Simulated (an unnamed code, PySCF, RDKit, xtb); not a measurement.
# Solving C2H3, step by step

Given the formula C2H3 (odd number of electrons) and nothing else, which arrangement of the atoms is the most stable in the gas at 298.15 K, and what are its properties?

The funnel: GFN2-xTB relaxations, single points with a density functional, relaxations at PBE0-D3(BJ)/def2-SVP, harmonic vibrations, and a last energy at a higher level. All values are calculated.

3 further runs of the same task are left out: 3 set aside as unsound or not needed.

### Step 1. Candidates

A program enumerates the bonding patterns with one Lewis structure each (two rings at most, one unusual centre or charged pair), with their diastereomers. O–O, O–halogen and N–halogen bonds and N–N–N chains are not drawn. That gives 1 candidate.

| label | SMILES | spin |
| --- | --- | --- |
| c597 | [CH]=C | doublet |

Candidates are built by distance geometry, with a force field where one applies, in up to four conformers (letters a to d). 5 starts with atoms placed at random are added, to find patterns that the rules miss.

### Step 2. First filter: tight binding

All 6 starts are relaxed the same way. One of them, c949 (atoms placed at random), in full:

start.xyz reads:

```xyz
5
c949
C     -0.073640    -0.833570    -1.151580
C      1.332410     0.793580    -0.788900
H     -1.127360    -0.813380    -0.400240
H      1.017610     1.598170    -0.364700
H      1.632460     0.382770     0.450480
```

On the command line:

```console
xtb start.xyz --gfn 2 --opt --uhf 1
```

What it wrote, cut to the lines that bear on the results:

```text
* xtb version 6.7.1
[...]
          :  # basis functions                  11          :
[...]
          :  # electrons                        11          :
[...]
          :  Hamiltonian                  GFN2-xTB          :
[...]
          :  net charge                          0          :
          :  unpaired electrons                  1          :
[...]
   *** convergence criteria satisfied after 18 iterations ***
[...]
   *** GEOMETRY OPTIMIZATION CONVERGED AFTER 20 ITERATIONS ***
[...]
   *** convergence criteria satisfied after 3 iterations ***
[...]
         ::                     SUMMARY                     ::
         :::::::::::::::::::::::::::::::::::::::::::::::::::::
         :: total energy              -5.662475237364 Eh    ::
         :: gradient norm              0.000697233666 Eh/a0 ::
         :: HOMO-LUMO gap              3.397715287551 eV    ::
         ::.................................................::
         :: SCC energy                -5.781445186130 Eh    ::
         :: -> isotropic ES            0.001551143419 Eh    ::
         :: -> anisotropic ES          0.001001391087 Eh    ::
         :: -> anisotropic XC          0.007905368735 Eh    ::
         :: -> dispersion             -0.001094039819 Eh    ::
         :: repulsion energy           0.118969948766 Eh    ::
         :: add. restraining           0.000000000000 Eh    ::
         :: total charge              -0.000000000000 e     ::
         :::::::::::::::::::::::::::::::::::::::::::::::::::::
[...]
         6        1.0000           -0.3184983              -8.6668 (HOMO)
         7                         -0.1936345              -5.2691 (LUMO)
[...]
          | TOTAL ENERGY               -5.662475237364 Eh   |
          | GRADIENT NORM               0.000697233666 Eh/α |
          | HOMO-LUMO GAP               3.397715287551 eV   |
           -------------------------------------------------
[...]
```

### Step 3. Distinct minima at GFN2-xTB

6 of the 6 relaxations converged; 4 ended on a minimum already found. 2 distinct structures remain:

```csv
label,start,SMILES after,spin,energy (kcal/mol)
c766,random and drawn,[CH]=C,doublet,0.0
c087,random,[C]C,doublet,48.7
```

GFN2-xTB has no spin polarisation, so it can't rank spin states and is rough for open shells.

### Step 4. Screening with a density functional

A choice of the minima (the low ones first, few conformers of a pattern, up to a cap) and the lowest that fell apart get a single point at r2SCAN-D4/def2-SVP on the tight-binding geometry, and one at HF/STO-3G for comparison. The first, c766:

input.yaml reads:

```yaml
crystal:
  periodic: [false, false, false]
  atoms:
    - {symbol: C, position_ang: [-0.239349, -1.348019, 0.441810]}
    - {symbol: C, position_ang: [0.076348, -0.230514, 0.998624]}
    - {symbol: H, position_ang: [1.038764, 0.273702, 0.868534]}
    - {symbol: H, position_ang: [-0.604239, 0.301210, 1.649886]}
    - {symbol: H, position_ang: [0.185436, -2.073229, -0.212084]}
basis:
  gaussian:
    orbitals: def2-SVP
magnetization:
  spin_polarized: true
  initial_magnetization: 1
hamiltonian:
  xc: r2scan
  dispersion: d4
scf:
  lower_state_search: "off"
```

On the command line:

```console
dft run input.yaml --threads 1 --pin off --max-ram 2610MiB --events-out events.jsonl --progress --plain --runs-dir runs
```

What it wrote, cut to the lines that bear on the results:

```text
Warning: RAYON_NUM_THREADS=1 ignored (pool sized by the plan → 1); use --threads N
Functional definition: r2SCAN
  name "r2SCAN"
[...]
490 factors; their error is unknown
[...]
mean field -2116.80389242 eV, -77.7911082251 hartree, gradient 7.6e-6 eV, S^2 0.766913; 0 other end points of the search recorded, 0 dependent functions left out
reference -2116.80389958 eV, -77.7911084885 hartree; 8, 7 occupied and 35, 36 virtual orbitals, 490 factors
Total energy: -2116.81316248 eV, -77.7914488938 hartree
Checks for a lower state left out: stability, starts, cluster_reference, orbital_swaps, neighbouring_geometries, increment
```

It took 1.2 s on 1 thread of Arm Neoverse V1, shared host.

Relative energies in kcal/mol, each column from its lowest structure that stays in one piece:

| label | SMILES | spin | GFN2-xTB | HF/STO-3G | r2SCAN-D4/def2-SVP |
| --- | --- | --- | --- | --- | --- |
| c766 | [CH]=C | doublet | 0.0 | 0.0 | 0.0 |
| c087 | [C]C | doublet | 48.7 | 37.5 | 53.4 |

### Step 5. Relaxing the best candidates

2 candidates are relaxed at PBE0-D3(BJ)/def2-SVP (chosen among the lowest in one piece). The first, c766:

mol.xyz reads:

```xyz
5

C     -0.239349    -1.348019     0.441810
C      0.076348    -0.230514     0.998624
H      1.038764     0.273702     0.868534
H     -0.604239     0.301210     1.649886
H      0.185436    -2.073229    -0.212084
```

run.py reads:

```python
from pyscf import gto, dft
from pyscf.geomopt.geometric_solver import kernel as optimise

system = gto.M(
    atom='mol.xyz',
    basis='def2-svp',
    spin=1,
    max_memory=1860,
    charge=0,
    verbose=3,
)

myscf = dft.UKS(system, xc='pbe0')
myscf = myscf.density_fit(auxbasis='def2-universal-jkfit')
myscf.grids.level = 4
myscf.max_cycle = 100
myscf.conv_tol = 1e-10
myscf.disp = 'd3bj'
converged, mol_eq = optimise(myscf, maxsteps=100, convergence_set='GAU_TIGHT')
print('converged:', converged)
print(mol_eq.tostring())

myscf.reset(mol_eq)
system = mol_eq
myscf.kernel()
if not myscf.converged:
    myscf = myscf.newton().run(myscf.mo_coeff, myscf.mo_occ)
e_tot = myscf.e_tot
print('E(%s) = %.9f' % ('PBE0', e_tot))
```

On the command line:

```console
OMP_NUM_THREADS=1 python run.py
```

What it wrote:

```text
#|     Arguments passed to driver run_optimizer():      |#
convergence_set           GAU_TIGHT
maxiter                   100
----------------------------------------------------------
Custom engine selected.
Bonds will be generated from interatomic distances less than 1.20 times sum of covalent radii
15 internal coordinates being used (instead of 15 Cartesians)
Internal coordinate system (atoms numbered from 1):
Distance 1-2
Distance 1-5
Distance 2-3
Distance 2-4
Angle 2-1-5
Angle 1-2-4
Angle 3-2-4
Out-of-Plane 2-1-3-4
Dihedral 5-1-2-3
Dihedral 5-1-2-4
Translation-X 1-5
Translation-Y 1-5
Translation-Z 1-5
Rotation-A 1-5
Rotation-B 1-5
Rotation-C 1-5
> ===== Optimization Info: ====
> Job type: Energy minimization
> Maximum number of optimization cycles: 100
> Initial / maximum trust radius (Angstrom): 0.100 / 0.300
> Convergence Criteria:
> Will converge when all 5 criteria are reached:
>  |Delta-E| < 1.00e-06
>  RMS-Grad  < 1.00e-05
>  Max-Grad  < 1.50e-05
>  RMS-Disp  < 4.00e-05
>  Max-Disp  < 6.00e-05
> === End Optimization Info ===

Geometry optimization cycle 1
Cartesian coordinates (Angstrom)
 Atom        New coordinates             dX        dY        dZ
   C  -0.239349  -1.348019   0.441810    0.000000  0.000000  0.000000
   C   0.076348  -0.230514   0.998624   -0.000000  0.000000  0.000000
   H   1.038764   0.273702   0.868534    0.000000  0.000000  0.000000
   H  -0.604239   0.301210   1.649886    0.000000  0.000000  0.000000
   H   0.185436  -2.073229  -0.212084    0.000000  0.000000  0.000000

WARN: Mole.unit (angstrom) is changed to Bohr

WARN: HOMO -0.199992982249729 >= LUMO -0.199992982249728

converged SCF energy = -77.7433990202065  <S^2> = 0.76446824  2S+1 = 2.0144163
--------------- DFUKS_Scanner gradients ---------------
         x                y                z
0 C     0.0130076157     0.0132830056     0.0023053827
1 C    -0.0081871594    -0.0212560665    -0.0095730412
2 H    -0.0064093418    -0.0000352577     0.0029552062
3 H     0.0089590231    -0.0049774408    -0.0072959971
4 H    -0.0073696912     0.0129859700     0.0116082389
----------------------------------------------
cycle 1: E = -77.7433990202  dE = -77.7434  norm(grad) = 0.0390798
Step    0 : Gradient = 1.748e-02/2.471e-02 (rms/max) Energy = -77.7433990202
Hessian Eigenvalues: 2.30000e-02 3.15364e-02 5.00000e-02 ... 3.57899e-01 3.78860e-01 7.06875e-01

Geometry optimization cycle 2
Cartesian coordinates (Angstrom)
 Atom        New coordinates             dX        dY        dZ
   C  -0.239486  -1.353017   0.438791   -0.000137 -0.004998 -0.003019
   C   0.061159  -0.215265   1.015320   -0.015189  0.015249  0.016696
   H   1.049457   0.245471   0.845802    0.010693 -0.028231 -0.022732
   H  -0.623602   0.333272   1.679043   -0.019363  0.032062  0.029157
   H   0.209409  -2.087322  -0.232175    0.023973 -0.014093 -0.020091
converged SCF energy = -77.7447451523164  <S^2> = 0.76647234  2S+1 = 2.0164051
--------------- DFUKS_Scanner gradients ---------------
         x                y                z
0 C     0.0039487381     0.0015004014    -0.0008961453
1 C    -0.0036348249    -0.0008961480     0.0011309366
2 H     0.0007360552    -0.0011902928    -0.0010941783
3 H    -0.0004731474     0.0021513561     0.0015738492
4 H    -0.0005767480    -0.0015647151    -0.0007144389
----------------------------------------------
cycle 2: E = -77.7447451523  dE = -0.00134613  norm(grad) = 0.00690777
Step    1 : Displace = 3.357e-02/4.746e-02 (rms/max) Trust = 1.000e-01 (=) Grad = 3.089e-03/4.318e-03 (rms/max) E (change) = -77.7447451523 (-1.346e-03) Quality = 0.825
Hessian Eigenvalues: 2.30000e-02 3.15364e-02 5.00000e-02 ... 3.64714e-01 3.94248e-01 6.75857e-01

Geometry optimization cycle 3
Cartesian coordinates (Angstrom)
 Atom        New coordinates             dX        dY        dZ
   C  -0.247891  -1.355744   0.441000   -0.008405 -0.002727  0.002209
   C   0.074303  -0.217102   1.008039    0.013144 -0.001837 -0.007281
   H   1.053623   0.269875   0.859246    0.004166  0.024404  0.013444
   H  -0.621113   0.318569   1.668640    0.002490 -0.014703 -0.010404
   H   0.198009  -2.092487  -0.230143   -0.011400 -0.005165  0.002031
converged SCF energy = -77.7448503942404  <S^2> = 0.76684918  2S+1 = 2.0167788
--------------- DFUKS_Scanner gradients ---------------
         x                y                z
0 C    -0.0011258542    -0.0009577888    -0.0000800665
1 C     0.0002428274    -0.0002999963    -0.0003022109
2 H     0.0006351819     0.0016053015     0.0007148688
3 H     0.0000852645     0.0006171551     0.0003491897
4 H     0.0001628383    -0.0009642483    -0.0006818343
----------------------------------------------
cycle 3: E = -77.7448503942  dE = -0.000105242  norm(grad) = 0.00280257
Step    2 : Displace = 1.787e-02/2.817e-02 (rms/max) Trust = 1.414e-01 (+) Grad = 1.253e-03/1.869e-03 (rms/max) E (change) = -77.7448503942 (-1.052e-04) Quality = 0.656
Hessian Eigenvalues: 2.30000e-02 3.15364e-02 5.00000e-02 ... 3.70090e-01 3.75542e-01 6.82271e-01

Geometry optimization cycle 4
Cartesian coordinates (Angstrom)
 Atom        New coordinates             dX        dY        dZ
   C  -0.248144  -1.353988   0.442223   -0.000253  0.001755  0.001223
   C   0.070772  -0.216646   1.009974   -0.003530  0.000456  0.001935
   H   1.052756   0.258595   0.852557   -0.000867 -0.011280 -0.006688
   H  -0.622349   0.320137   1.670209   -0.001236  0.001568  0.001569
   H   0.203885  -2.085007  -0.228181    0.005876  0.007480  0.001963
converged SCF energy = -77.7448842212802  <S^2> = 0.76660642  2S+1 = 2.016538
--------------- DFUKS_Scanner gradients ---------------
         x                y                z
0 C     0.0004641184     0.0003117231    -0.0000196277
1 C    -0.0004153288    -0.0006336909    -0.0002062313
2 H     0.0000433138     0.0002098000     0.0001115795
3 H     0.0001511055     0.0001124562     0.0000005923
4 H    -0.0002430800     0.0000001399     0.0001136635
----------------------------------------------
cycle 4: E = -77.7448842213  dE = -3.3827e-05  norm(grad) = 0.00104661
Step    3 : Displace = 7.676e-03/1.315e-02 (rms/max) Trust = 1.414e-01 (=) Grad = 4.681e-04/7.852e-04 (rms/max) E (change) = -77.7448842213 (-3.383e-05) Quality = 1.099
Hessian Eigenvalues: 2.30000e-02 3.15364e-02 5.00000e-02 ... 3.67529e-01 3.82063e-01 7.23449e-01

Geometry optimization cycle 5
Cartesian coordinates (Angstrom)
 Atom        New coordinates             dX        dY        dZ
   C  -0.249283  -1.353978   0.442757   -0.001139  0.000011  0.000534
   C   0.070353  -0.216390   1.010340   -0.000419  0.000256  0.000366
   H   1.052977   0.256356   0.851058    0.000221 -0.002239 -0.001499
   H  -0.622779   0.320355   1.670558   -0.000430  0.000218  0.000349
   H   0.205644  -2.083279  -0.227929    0.001759  0.001728  0.000252
converged SCF energy = -77.7448861726525  <S^2> = 0.7666297  2S+1 = 2.0165611
--------------- DFUKS_Scanner gradients ---------------
         x                y                z
0 C     0.0002083720     0.0001184034    -0.0000220938
1 C    -0.0001305833    -0.0001455061    -0.0000309021
2 H     0.0000046170     0.0000043168     0.0000001313
3 H     0.0000159180     0.0000142461     0.0000012978
4 H    -0.0000982292     0.0000089572     0.0000515546
----------------------------------------------
cycle 5: E = -77.7448861727  dE = -1.95137e-06  norm(grad) = 0.000331648
Step    4 : Displace = 1.775e-03/2.702e-03 (rms/max) Trust = 2.000e-01 (+) Grad = 1.483e-04/2.407e-04 (rms/max) E (change) = -77.7448861727 (-1.951e-06) Quality = 1.240
Hessian Eigenvalues: 2.30000e-02 3.15364e-02 4.99985e-02 ... 3.71329e-01 3.77630e-01 7.03189e-01

Geometry optimization cycle 6
Cartesian coordinates (Angstrom)
 Atom        New coordinates             dX        dY        dZ
   C  -0.249903  -1.354096   0.442963   -0.000620 -0.000118  0.000206
   C   0.070285  -0.216395   1.010377   -0.000068 -0.000005  0.000037
   H   1.053040   0.255823   0.850711    0.000063 -0.000533 -0.000348
   H  -0.622777   0.320407   1.670608    0.000002  0.000052  0.000050
   H   0.206262  -2.082706  -0.227873    0.000617  0.000573  0.000056
converged SCF energy = -77.7448863685848  <S^2> = 0.76664747  2S+1 = 2.0165788
--------------- DFUKS_Scanner gradients ---------------
         x                y                z
0 C     0.0000198999     0.0000055780    -0.0000054578
1 C     0.0000106971     0.0000241392     0.0000099002
2 H    -0.0000036613    -0.0000144632    -0.0000077433
3 H    -0.0000136776    -0.0000139623    -0.0000025671
4 H    -0.0000131745    -0.0000008807     0.0000058590
----------------------------------------------
cycle 6: E = -77.7448863686  dE = -1.95932e-07  norm(grad) = 4.61723e-05
Step    5 : Displace = 5.608e-04/8.499e-04 (rms/max) Trust = 2.828e-01 (+) Grad = 2.065e-05/2.820e-05 (rms/max) E (change) = -77.7448863686 (-1.959e-07) Quality = 1.073
Hessian Eigenvalues: 2.30000e-02 3.15365e-02 4.99844e-02 ... 3.71648e-01 3.74811e-01 7.02092e-01

Geometry optimization cycle 7
Cartesian coordinates (Angstrom)
 Atom        New coordinates             dX        dY        dZ
   C  -0.249992  -1.354143   0.442969   -0.000089 -0.000047  0.000006
   C   0.070247  -0.216442   1.010373   -0.000037 -0.000047 -0.000004
   H   1.053013   0.255777   0.850707   -0.000027 -0.000046 -0.000004
   H  -0.622712   0.320465   1.670627    0.000065  0.000059  0.000020
   H   0.206345  -2.082649  -0.227890    0.000083  0.000057 -0.000018
converged SCF energy = -77.7448863758571  <S^2> = 0.76665035  2S+1 = 2.0165816
--------------- DFUKS_Scanner gradients ---------------
         x                y                z
0 C     0.0000005038    -0.0000039352    -0.0000025155
1 C     0.0000100582     0.0000157338     0.0000051559
2 H    -0.0000006941    -0.0000045820    -0.0000029737
3 H    -0.0000073521    -0.0000058170    -0.0000004730
4 H    -0.0000024329    -0.0000009891     0.0000007972
----------------------------------------------
cycle 7: E = -77.7448863759  dE = -7.27236e-09  norm(grad) = 2.28766e-05
Step    6 : Displace = 8.327e-05/1.083e-04 (rms/max) Trust = 3.000e-01 (+) Grad = 1.023e-05/1.937e-05 (rms/max) E (change) = -77.7448863759 (-7.272e-09) Quality = 1.317
Hessian Eigenvalues: 2.29999e-02 3.15378e-02 4.94985e-02 ... 3.69222e-01 3.76368e-01 7.17460e-01

Geometry optimization cycle 8
Cartesian coordinates (Angstrom)
 Atom        New coordinates             dX        dY        dZ
   C  -0.250029  -1.354165   0.442963   -0.000037 -0.000023 -0.000006
   C   0.070221  -0.216476   1.010373   -0.000026 -0.000034 -0.000000
   H   1.052993   0.255743   0.850712   -0.000019 -0.000035  0.000005
   H  -0.622661   0.320503   1.670647    0.000052  0.000037  0.000019
   H   0.206369  -2.082628  -0.227908    0.000024  0.000021 -0.000018
converged SCF energy = -77.7448863771904  <S^2> = 0.76665106  2S+1 = 2.0165823
--------------- DFUKS_Scanner gradients ---------------
         x                y                z
0 C    -0.0000015041     0.0000009933     0.0000015123
1 C     0.0000015825     0.0000023909     0.0000005476
2 H    -0.0000013790    -0.0000003431     0.0000000543
3 H     0.0000002930    -0.0000010718    -0.0000009629
4 H     0.0000010902    -0.0000015589    -0.0000011604
----------------------------------------------
cycle 8: E = -77.7448863772  dE = -1.33325e-09  norm(grad) = 4.81721e-06
Step    7 : Displace = 4.434e-05/6.124e-05 (rms/max) Trust = 3.000e-01 (=) Grad = 2.154e-06/2.919e-06 (rms/max) E (change) = -77.7448863772 (-1.333e-09) Quality = 1.120
Hessian Eigenvalues: 2.30002e-02 3.15403e-02 4.71677e-02 ... 3.71874e-01 3.81525e-01 7.15589e-01

Geometry optimization cycle 9
Cartesian coordinates (Angstrom)
 Atom        New coordinates             dX        dY        dZ
   C  -0.250035  -1.354169   0.442957   -0.000005 -0.000004 -0.000006
   C   0.070219  -0.216486   1.010377   -0.000003 -0.000010  0.000003
   H   1.052996   0.255729   0.850715    0.000002 -0.000014  0.000003
   H  -0.622654   0.320501   1.670656    0.000007 -0.000002  0.000010
   H   0.206363  -2.082624  -0.227918   -0.000006  0.000004 -0.000010
converged SCF energy = -77.744886377206  <S^2> = 0.76665116  2S+1 = 2.0165824
--------------- DFUKS_Scanner gradients ---------------
         x                y                z
0 C    -0.0000004528     0.0000002567     0.0000005422
1 C     0.0000001614     0.0000006199     0.0000002269
2 H    -0.0000004413     0.0000001498    -0.0000001043
3 H     0.0000002690    -0.0000000087    -0.0000003475
4 H     0.0000005462    -0.0000006072    -0.0000003265
----------------------------------------------
cycle 9: E = -77.7448863772  dE = -1.56177e-11  norm(grad) = 1.49048e-06
Step    8 : Displace = 4.790e-06/6.461e-06 (rms/max) Trust = 3.000e-01 (=) Grad = 6.666e-07/8.795e-07 (rms/max) E (change) = -77.7448863772 (-1.562e-11) Quality = 0.462
Hessian Eigenvalues: 2.30002e-02 3.15403e-02 4.71677e-02 ... 3.71874e-01 3.81525e-01 7.15589e-01
Converged! =D

converged: True
C          -0.25003466       -1.35416922        0.44295717
C           0.07021883       -0.21648589        1.01037651
H           1.05299567        0.25572898        0.85071519
H          -0.62265397        0.32050090        1.67065610
H           0.20636300       -2.08262422       -0.22791793

WARN: HOMO -0.19888605601488 >= LUMO -0.198886056014879

converged SCF energy = -77.7448863772298  <S^2> = 0.76665137  2S+1 = 2.0165826
E(PBE0) = -77.744886377
```

Energy change by step (eV): 0.0000, -0.0366, -0.0395, -0.0404, -0.0405, -0.0405, -0.0405, -0.0405, -0.0405.

After the run. Bond lengths: C1–C2 1.311 Å, C2–H3 1.102 Å, C2–H4 1.097 Å, C1–H5 1.090 Å. Angles: C1–C2–H3 121.8°, C1–C2–H4 122.1°, C2–C1–H5 138.1°, H3–C2–H4 116.1°.

### Step 6. Ranking at PBE0-D3(BJ)/def2-SVP

```csv
label,spin,r2SCAN-D4/def2-SVP (kcal/mol),"PBE0-D3(BJ)/def2-SVP, relaxed (kcal/mol)"
c766,doublet,0.0,0.0
c087,doublet,53.4,50.3
```

c766: Bond lengths: C1–C2 1.311 Å, C2–H3 1.102 Å, C2–H4 1.097 Å, C1–H5 1.090 Å. Angles: C1–C2–H3 121.8°, C1–C2–H4 122.1°, C2–C1–H5 138.1°, H3–C2–H4 116.1°.

c087: Bond lengths: C1–C2 1.431 Å, C1–H3 1.108 Å, C1–H4 1.108 Å, C1–H5 1.127 Å. Angles: C2–C1–H3 118.5°, C2–C1–H4 118.5°, C2–C1–H5 90.7°, H3–C1–H4 112.1°, H3–C1–H5 106.6°, H4–C1–H5 106.6°.

(Continued in part 2 of 2.)
